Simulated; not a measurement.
`N=C(Cl)CO` and `N=C(O)Cl` differ in one atom or group.

PBE0-D4/def2-TZVP geometries, multiplicity 1. Each molecule was computed in one conformer, which needn't be the lowest.

```
                                          property  `N=C(Cl)CO`
size of the dipole moment (ωB97M-V/def2-TZVPP) / D         1.77
             HOMO–LUMO gap (B3LYP/def2-TZVPP) / eV         6.93
             HOMO energy (ωB97M-V/def2-TZVPP) / eV       -10.62
    zero-point energy (PBE0-D4/def2-TZVP) / kJ/mol        171.4
                LUMO energy (PBE0/def2-TZVPP) / eV        -0.73
               LUMO energy (B3LYP/def2-TZVPP) / eV        -0.99
```

Question: Give the same properties after the change, and the shifts. (Estimate.)

Answer: Computed: 
| property | `N=C(O)Cl` | shift |
| --- | --- | --- |
| size of the dipole moment (ωB97M-V/def2-TZVPP) / D | 0.39 | -1.38 |
| HOMO–LUMO gap (B3LYP/def2-TZVPP) / eV | 8.10 | 1.17 |
| HOMO energy (ωB97M-V/def2-TZVPP) / eV | -10.76 | -0.14 |
| zero-point energy (PBE0-D4/def2-TZVP) / kJ/mol | 98.1 | -73.3 |
| LUMO energy (PBE0/def2-TZVPP) / eV | 0.14 | 0.87 |
| LUMO energy (B3LYP/def2-TZVPP) / eV | -0.13 | 0.86 |

With PBE0 the HOMO falls by 0.30 eV and the LUMO rises by 0.87 eV, so the gap widens by about 1.17 eV. PBE moves the HOMO by -0.55 eV and ωB97M-V by -0.14 eV. The zero-point energy changes by -73.3 kJ/mol with -9 modes. Dipoles are sizes alone; their direction can turn.

B3LYP here is the variant with VWN-RPA as its local correlation; programs differ in this.

Positive LUMOs are unbound, so they and the gaps depend on the basis.

Wall-clock times of runs on species here (6 to 9 atoms): PBE0-D4/def2-TZVPP single point (2 runs), 2 to 3.9 s each; B97M-V/def2-TZVPP single point (2 runs), 6 to 14 s each; wB97M-V/def2-TZVPP single point (2 runs), 7.5 to 15 s each; PBE0-D4/def2-TZVP relaxation (2 runs), 20 to 37 s each; PBE0-D4/def2-TZVP vibrational analysis (2 runs), 58 s to 2.9 min each. They ran on 2 threads of Arm Neoverse V1 or Arm Neoverse V2. The hosts were shared, and the program was a development build.
